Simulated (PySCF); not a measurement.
Estimate the missing entries of this data sheet.

C4H8O.
SMILES: `CC(C)C=O`

Conformer (atom-mapped SMILES and torsion angles): `[CH3:1][CH:2]([CH3:3])[CH:4]=[O:5]`: C1–C2–C4–O5 122°.

| property | level | value |
| --- | --- | --- |
| rotational constants A, B, C of the GFN2-xTB geometry | GFN2-xTB | 7.804, 3.757, 2.844 GHz |
| dipole moment | PBE0/pcSseg-1 | ? |
| HOMO energy | PBE0/pcSseg-1 | ? |
| LUMO energy | PBE0/pcSseg-1 | -0.56 eV |
| 13C chemical shifts (computed TMS as zero) by class | GIAO PBE0/pcSseg-1 | 209.8 (1 C), 44.9 (1 C), 18.1 (2 C) ppm |
| 1H chemical shifts (computed TMS as zero) by class | GIAO PBE0/pcSseg-1 | ? |
| isotropic shieldings of nuclei other than C and H, by class | GIAO PBE0/pcSseg-1 | -352 (1 O) ppm |
| largest of the computed one-bond spin–spin couplings (means over like bonds) | B3LYP/pcJ-1, spin–dipole term left out | 13C–1H +169.0, 13C–1H +141.0, 13C–1H +133.8 (×6), 13C–13C +42.1, 17O–13C +33.5, 13C–13C +32.6 (×2) Hz |

The electronic properties come from PySCF, for the isolated species, density fitting.

Question: The HOMO energy?

Answer: -7.28 eV.

Question: What are the 1H chemical shifts (computed TMS as zero) by class?

Answer: 9.61 (1 H), 2.11 (1 H), 1.09 (6 H) ppm.

Question: What is the dipole moment?

Answer: 2.90 D.

With B = h/(8π²I), that is 505.379 GHz u Å² over I, the principal moments of inertia are 64.8, 134.5 and 177.7 u Å² (most abundant isotopes). The rotational constants make it an asymmetric top with κ = (2B − A − C)/(A − C) = -0.63, nearer the prolate limit (−1). In atomic units the dipole is 1.14 e·bohr (1 au = 2.5417 D).

One conformer stands for the species.

Wall times with 13 atoms in the input: PBE0/pcSseg-1 NMR shielding, 13 s; B3LYP/pcJ-1 indirect spin-spin coupling, 34 s. They ran on one thread (processor not recorded). The times give a sense of scale, and aren't a controlled comparison.
